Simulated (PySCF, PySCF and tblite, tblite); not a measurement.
# C3H7NO2: a path driven as rotation about a bond, and NMR exchange, part 2 of 2

PySCF and tblite. Atoms count from 0.

### Step 8. Shieldings: PBE0/pcSseg-1

What the job is given:

```
{"job": {"kind": "nmr", "xc": "PBE0", "basis": "pcSseg-1", "pop": false}, "charge": 0, "multiplicity": 1}
C     -2.776726    -0.148371     1.730172
O     -1.977599    -0.123930     0.560533
N     -0.570379    -0.231614     0.704253
C     -0.140026    -1.401793     1.447580
C     -0.102767     1.006909     1.255725
O     -0.344204     1.412260     2.352074
H     -2.750210    -1.125655     2.221455
H     -2.493945     0.633676     2.440872
H     -3.782170     0.045133     1.362034
H     -0.631509    -2.272159     1.017328
H      0.934975    -1.490687     1.301505
H     -0.351998    -1.341351     2.521888
H      0.474872     1.582507     0.512390
```

Log:

```text
coarse grid: 10832 points
cycle   1  E = -323.0380427059  dE =  8.270e-01  |g| = 8.607e-01  |ddm| = 3.079e+00
cycle   2  E = -322.6170892426  dE =  4.210e-01  |g| = 1.730e+00  |ddm| = 1.560e+00
cycle   3  E = -323.1737404397  dE = -5.567e-01  |g| = 1.573e-01  |ddm| = 1.156e+00
cycle   4  E = -323.1773642304  dE = -3.624e-03  |g| = 9.815e-02  |ddm| = 1.965e-01
cycle   5  E = -323.1790385996  dE = -1.674e-03  |g| = 2.234e-02  |ddm| = 6.990e-02
cycle   6  E = -323.1791255876  dE = -8.699e-05  |g| = 7.446e-03  |ddm| = 1.796e-02
cycle   7  E = -323.1791361662  dE = -1.058e-05  |g| = 1.627e-03  |ddm| = 5.110e-03
cycle   8  E = -323.1791366449  dE = -4.787e-07  |g| = 6.168e-04  |ddm| = 1.406e-03
final grid: 104640 points
cycle   9  E = -323.2343547365  dE = -9.679e-06  |g| = 1.404e-02  |ddm| = 2.112e-02
cycle  10  E = -323.2342767523  dE =  7.798e-05  |g| = 2.508e-02  |ddm| = 2.082e-02
cycle  11  E = -323.2343900267  dE = -1.133e-04  |g| = 2.739e-03  |ddm| = 1.418e-02
cycle  12  E = -323.2343914870  dE = -1.460e-06  |g| = 4.231e-04  |ddm| = 1.696e-03
cycle  13  E = -323.2343915163  dE = -2.935e-08  |g| = 1.637e-04  |ddm| = 4.051e-04
cycle  14  E = -323.2343915213  dE = -4.992e-09  |g| = 3.646e-05  |ddm| = 1.204e-04
cycle  15  E = -323.2343915216  dE = -2.451e-10  |g| = 1.245e-05  |ddm| = 3.689e-05
converged SCF energy = -323.2343915216

GIAO shielding tensors (ppm)
atom      isotropic    diamagn.    paramagn.     s11        s22        s33       span
  0 C      132.285     243.983    -111.698     97.526    116.281    183.047     85.521
  1 O      203.313     396.270    -192.957     92.893    165.817    351.227    258.334
  2 N      104.361     321.414    -217.053     16.977     90.669    205.437    188.461
  3 C      153.097     246.853     -93.756    129.928    148.246    181.117     51.189
  4 C       -2.891     251.336    -254.228    -99.642     11.729     79.240    178.882
  5 O     -298.017     398.093    -696.110   -799.414   -422.059    327.422   1126.836
  6 H       27.942      28.648      -0.706     24.315     26.372     33.141      8.826
  7 H       27.769      29.064      -1.296     23.466     27.352     32.488      9.022
  8 H       28.205      27.791       0.414     24.357     25.939     34.319      9.962
  9 H       29.067      30.205      -1.138     25.758     26.686     34.759      9.001
 10 H       29.095      30.125      -1.030     25.227     27.007     35.052      9.825
 11 H       28.694      30.006      -1.312     24.478     27.866     33.739      9.260
 12 H       22.305      29.540      -7.235     18.323     22.271     26.322      8.000
```

It took 15 s on 1 thread of Intel Xeon Platinum 8488C, shared host; peak memory 0.68 GiB.

Key values: HOMO -7.03 eV, LUMO -1.30 eV; dipole 1.45 D.

Orbitals, density, ELF and potential are computed afterwards from the orbital file.

Frontier orbitals at PBE0/pcSseg-1, with the share of their density that lies nearest to each atom:

```csv
orbital,energy (eV),lies on
HOMO,-7.03,"N2 52 %; O1, O5 about 13 % each"
LUMO,-1.30,C4 42 %; O5 31 %; H12 10 %
```

ELF in a plane through or near 4 of the atoms.

Values, 10 rows by 14 columns:
```
0.00 0.00 0.00 0.00 0.00 0.00 0.00 0.00 0.00 0.00 0.00 0.00 0.00 0.00
0.00 0.00 0.00 0.00 0.00 0.00 0.00 0.00 0.00 0.00 0.00 0.00 0.00 0.00
0.00 0.00 0.00 0.00 0.02 0.56 0.90 0.29 0.00 0.01 0.00 0.00 0.00 0.00
0.00 0.00 0.03 0.95 0.93 0.70 0.92 0.31 0.32 0.97 0.52 0.01 0.00 0.00
0.00 0.00 0.06 0.98 0.99 0.36 0.65 0.07 0.54 0.87 0.54 0.38 0.01 0.00
0.00 0.00 0.00 0.02 0.02 0.30 0.73 0.21 0.53 0.19 0.91 0.94 0.09 0.00
0.00 0.00 0.00 0.03 0.40 0.22 0.16 0.21 0.06 0.46 0.14 0.09 0.00 0.00
0.00 0.00 0.00 0.13 0.84 0.82 0.49 0.39 0.01 0.01 0.01 0.00 0.00 0.00
0.00 0.00 0.00 0.00 0.11 0.04 0.01 0.02 0.00 0.00 0.00 0.00 0.00 0.00
0.00 0.00 0.00 0.00 0.00 0.00 0.00 0.00 0.00 0.00 0.00 0.00 0.00 0.00
```
The map spans 10.5 Å across and 9.3 Å up, centred on the molecule. Atoms in the plane (x, y in Å): C0 (1.7, 0.0), C3 (-1.1, 1.1), C4 (-0.9, -1.4), H10 (-2.2, 1.0).

log10 of the density (e/Å³) in the same plane.

Ten even steps from '0' (-4.0) to '9' (1.3):
```
0000000000000000000000000000
0000000000000000000000000000
0000000001122110000000000000
0000000122333321100000000000
0000012234455432222110000000
0000123455666553344332100000
0000234566777654455543210000
0001235677897655566654321000
0001235677787655677765432000
0000234556777666789776542100
0000123445677766779776542100
0000012345777666677765432100
0000113456798765555554321000
0000123457787664444433210000
0000013456776654333221100000
0000012345555443211100000000
0000001233433332100000000000
0000000112222210000000000000
0000000000000000000000000000
0000000000000000000000000000
```
The map spans 10.5 Å across and 9.3 Å up, centred on the molecule. Atoms in the plane (x, y in Å): C0 (1.7, 0.0), C3 (-1.1, 1.1), C4 (-0.9, -1.4), H10 (-2.2, 1.0).

On the surface of density 0.002 e/bohr³ the electrostatic potential runs from -1.48 V near O1 to 1.20 V near H10.

### Step 9. Shieldings, end: PBE0/pcSseg-1

What the job is given:

```
{"job": {"kind": "nmr", "xc": "PBE0", "basis": "pcSseg-1", "pop": false}, "charge": 0, "multiplicity": 1}
C      1.581467    -0.892531    -0.401611
O      0.283131    -1.103326     0.125542
N     -0.442097     0.079925     0.303183
C     -1.565975     0.210848    -0.586036
C     -0.092869     0.946124     1.269446
O      0.858563     0.847244     2.001411
H      1.541415    -0.385587    -1.371051
H      2.198563    -0.320481     0.294170
H      1.992346    -1.891773    -0.524473
H     -2.212582    -0.663448    -0.491278
H     -2.126311     1.105486    -0.327553
H     -1.224412     0.284371    -1.621728
H     -0.793581     1.802797     1.296424
```

Log:

```text
coarse grid: 10832 points
cycle   1  E = -323.0376177289  dE =  9.448e-01  |g| = 9.509e-01  |ddm| = 3.062e+00
cycle   2  E = -322.2547275303  dE =  7.829e-01  |g| = 2.199e+00  |ddm| = 2.540e+00
cycle   3  E = -323.2090758833  dE = -9.543e-01  |g| = 1.552e-01  |ddm| = 2.007e+00
cycle   4  E = -323.2117535440  dE = -2.678e-03  |g| = 1.164e-01  |ddm| = 1.931e-01
cycle   5  E = -323.2141420668  dE = -2.389e-03  |g| = 2.511e-02  |ddm| = 8.514e-02
cycle   6  E = -323.2142580817  dE = -1.160e-04  |g| = 6.474e-03  |ddm| = 1.880e-02
cycle   7  E = -323.2142663215  dE = -8.240e-06  |g| = 1.467e-03  |ddm| = 4.991e-03
final grid: 104640 points
cycle   8  E = -323.2687778750  dE = -1.761e-06  |g| = 1.520e-02  |ddm| = 1.962e-02
cycle   9  E = -323.2686610802  dE =  1.168e-04  |g| = 2.939e-02  |ddm| = 2.688e-02
cycle  10  E = -323.2688193308  dE = -1.583e-04  |g| = 3.089e-03  |ddm| = 1.944e-02
cycle  11  E = -323.2688212188  dE = -1.888e-06  |g| = 4.091e-04  |ddm| = 2.029e-03
cycle  12  E = -323.2688212472  dE = -2.833e-08  |g| = 1.340e-04  |ddm| = 3.867e-04
cycle  13  E = -323.2688212509  dE = -3.672e-09  |g| = 3.321e-05  |ddm| = 1.223e-04
cycle  14  E = -323.2688212511  dE = -2.104e-10  |g| = 1.126e-05  |ddm| = 3.515e-05
converged SCF energy = -323.2688212511

GIAO shielding tensors (ppm)
atom      isotropic    diamagn.    paramagn.     s11        s22        s33       span
  0 C      126.558     246.595    -120.038     91.608    105.984    182.081     90.474
  1 O      193.476     393.179    -199.702     92.266    124.815    363.348    271.083
  2 N       62.946     329.110    -266.164    -77.013     83.928    181.924    258.937
  3 C      152.681     244.009     -91.328    133.628    138.899    185.516     51.888
  4 C       29.425     246.241    -216.816    -66.304     72.497     82.083    148.387
  5 O      -73.979     399.806    -473.784   -374.138   -183.694    335.896    710.034
  6 H       28.193      30.682      -2.489     24.255     26.832     33.491      9.236
  7 H       26.813      30.300      -3.487     21.835     26.871     31.732      9.897
  8 H       28.034      29.208      -1.174     24.658     25.214     34.231      9.573
  9 H       28.603      28.533       0.070     24.188     26.865     34.758     10.570
 10 H       28.667      29.355      -0.689     25.315     27.013     33.672      8.357
 11 H       28.494      29.496      -1.001     23.593     27.643     34.247     10.654
 12 H       23.816      28.500      -4.685     19.853     24.961     26.633      6.780
```

Run time: 11 s. Hardware: 1 thread of Intel Xeon Platinum 8488C, shared host; peak memory 0.68 GiB.

In short: HOMO -7.14 eV, LUMO 0.78 eV; dipole 3.99 D.

### Step 10. Single-point energy, saddle of leg 1: PBE0/pcSseg-1

What the job is given:

```
{"job": {"kind": "sp", "xc": "PBE0", "basis": "pcSseg-1", "pop": false}, "charge": 0, "multiplicity": 1}
C      1.409309    -0.797949    -0.538208
O      0.428477    -1.148752     0.424767
N     -0.596414    -0.223913     0.704701
C     -1.433148     0.085662    -0.438158
C     -0.079176     0.968037     1.303032
O     -0.268774     1.267879     2.434658
H      0.966817    -0.521272    -1.499200
H      2.073168    -0.001407    -0.189838
H      1.986346    -1.711794    -0.662734
H     -1.687128    -0.850860    -0.930219
H     -2.343366     0.544666    -0.057406
H     -0.963137     0.770784    -1.158836
H      0.507029     1.618920     0.607442
```

Log:

```text
coarse grid: 10832 points
cycle   1  E = -323.0243262081  dE =  8.536e-01  |g| = 8.802e-01  |ddm| = 3.077e+00
cycle   2  E = -322.5770230165  dE =  4.473e-01  |g| = 1.775e+00  |ddm| = 1.787e+00
cycle   3  E = -323.1692537773  dE = -5.922e-01  |g| = 1.520e-01  |ddm| = 1.316e+00
cycle   4  E = -323.1725307131  dE = -3.277e-03  |g| = 9.752e-02  |ddm| = 1.871e-01
cycle   5  E = -323.1741738628  dE = -1.643e-03  |g| = 2.189e-02  |ddm| = 6.985e-02
cycle   6  E = -323.1742583498  dE = -8.449e-05  |g| = 7.086e-03  |ddm| = 1.703e-02
cycle   7  E = -323.1742677721  dE = -9.422e-06  |g| = 1.866e-03  |ddm| = 5.265e-03
final grid: 104640 points
cycle   8  E = -323.2297326909  dE = -1.016e-05  |g| = 1.500e-02  |ddm| = 2.213e-02
cycle   9  E = -323.2296327886  dE =  9.990e-05  |g| = 2.782e-02  |ddm| = 2.421e-02
cycle  10  E = -323.2297736446  dE = -1.409e-04  |g| = 2.644e-03  |ddm| = 1.641e-02
cycle  11  E = -323.2297750179  dE = -1.373e-06  |g| = 4.435e-04  |ddm| = 1.652e-03
cycle  12  E = -323.2297750487  dE = -3.077e-08  |g| = 1.675e-04  |ddm| = 4.016e-04
cycle  13  E = -323.2297750541  dE = -5.432e-09  |g| = 2.884e-05  |ddm| = 1.357e-04
cycle  14  E = -323.2297750543  dE = -1.662e-10  |g| = 8.415e-06  |ddm| = 3.243e-05
converged SCF energy = -323.2297750543
```

Run time: 5.9 s. Hardware: 1 thread of Intel Xeon Platinum 8488C, shared host; peak memory 0.56 GiB.

This run: HOMO -7.09 eV, LUMO -1.24 eV; dipole 4.24 D.

### Step 11. Barriers, rates and exchange

What the job is given:

```
{"job": {"smiles": "CON(C)C=O", "charge": 0, "mult": 1, "motion": "rotation", "what": "amide", "atoms": [4, 2], "drives": [{"terms": [["t", [5, 4, 2, 1], 0.25], ["t", [5, 4, 2, 3], 0.25], ["t", [12, 4, 2, 1], 0.25], ["t", [12, 4, 2, 3], 0.25]], "by": 180, "n": 12}], "flip": [4, 2], "study": "path", "level": {"kind": "nmr", "xc": "PBE0", "basis": "pcSseg-1"}, "fields": [100, 250, 800], "first": 0, "seed": 298, "kind": "path"}, "charge": 0, "multiplicity": 1}
C      1.537365    -0.720586    -0.738568
O      0.540231    -1.017872     0.226022
N     -0.346915     0.034331     0.435795
C     -1.531499     0.065684    -0.383609
C     -0.110633     0.901181     1.435783
O     -0.830488     1.823578     1.727175
H      1.101309    -0.550627    -1.726852
H      2.127352     0.151546    -0.443578
H      2.171722    -1.603241    -0.766965
H     -2.067065    -0.881157    -0.303142
H     -2.151022     0.877190    -0.007884
H     -1.278432     0.252407    -1.429362
H      0.833685     0.668051     1.957456
```

Log:

```text
stationary points (kcal/mol above the start)
  n  kind          group   xTB      DFT    lowest mode
  0  minimum      C1       0.00     0.00      81.5
  1  saddle       C1      23.95    26.58    -248.1
  2  saddle       C1      21.49    23.58    -256.8
  3  minimum      C1       2.61     2.25      79.6

GFN2-xTB energies: T/K, barrier G, reaction G (kcal/mol), k forward, k back (1/s)
 150.00    21.14     2.55   4.96e-19   2.58e-15
 200.00    21.27     2.55   2.41e-11   1.47e-08
 250.00    21.41     2.55   1.02e-06   0.000174
 298.15    21.55     2.56    0.00102     0.0764
 350.00    21.71     2.56      0.213       8.46
 400.00    21.87     2.57       10.1        255
 500.00    22.21     2.59   2.32e+03   3.13e+04

PBE0/pcSseg-1 + D3(BJ) energies: T/K, barrier G, reaction G (kcal/mol), k forward, k back (1/s)
 150.00    23.23     2.19   4.42e-22   6.74e-19
 200.00    23.36     2.18   1.24e-13   3.02e-11
 250.00    23.50     2.19   1.49e-08   1.22e-06
 298.15    23.65     2.19   2.93e-05    0.00118
 350.00    23.81     2.20     0.0102       0.24
 400.00    23.97     2.20      0.697       11.2
 500.00    24.30     2.22        268   2.51e+03
```

Barriers by level (kcal/mol; entropies in cal/(mol K)). Zero-point and thermal terms come from xTB in every row. ΔG‡ leaves symmetry out; the rate counts one path and all 2 saddles; effective ΔG‡, where given, is the barrier that would give that rate by Eyring's equation alone:

```csv
level,ΔE‡,with zero-point,ΔH‡,ΔS‡,ΔG‡ (298 K),ΔE of reaction,k at 298 K (1/s),effective ΔG‡
GFN2-xTB,21.49,20.88,20.37,-4.0,21.55,2.61,0.001,21.53
PBE0/pcSseg-1 + D3(BJ),23.58,22.97,22.46,-4.0,23.65,2.25,2.9e-05,23.64
```

Sites that the driver pairs across this motion, and where their lines would merge (no couplings; faster rotations, inversion at nitrogen or exchange between molecules can average them sooner):

```csv
nucleus,sites: shielding (ppm),proton frequency (MHz),spread (Hz),coalescence (K),lines at 298 K
¹⁷O,O1: 206.8; O1 (end): 193.5,800,1447,505,–
¹³C,C3: 159.4; C3 (end): 152.7,800,1354,503,–
¹⁵N,N2: 53.2; N2 (end): 62.9,800,788,491,–
¹⁷O,O5: -67.1; O5 (end): -74.0,800,751,490,–
¹³C,C4: 25.7; C4 (end): 29.4,800,744,490,–
¹³C,C0: 123.3; C0 (end): 126.6,800,657,487,–
¹H,H12: 23.34; H12 (end): 23.82,800,379,475,–
¹H,"H6, H7, H8: 27.93; H6, H7, H8 (end): 27.68",800,200,462,–
```

Rows that set an atom against itself at the end compare its shielding in the two forms.

Lines of quadrupolar nuclei are broad, so their coalescence could hardly be seen.

### Step 12. What came out

This closing draws on all 2 parts.

| quantity | value |
| --- | --- |
| barrier (PBE0/pcSseg-1 + D3(BJ)) | ΔE‡ 23.6, ΔG‡(298 K) 23.6 kcal/mol |
| barrier (GFN2-xTB) | ΔE‡ 21.5 kcal/mol |
| rate at 298 K | 2.9e-05 s⁻¹ |
| end of the path | 2.2 kcal/mol from the start |

**Reading.** DFT puts the top 23.6 kcal/mol above the start (xTB: 21.5); the rate from the DFT barrier is 2.9e-05 s⁻¹ at 298 K. An error of 1.4 kcal/mol changes that rate tenfold.
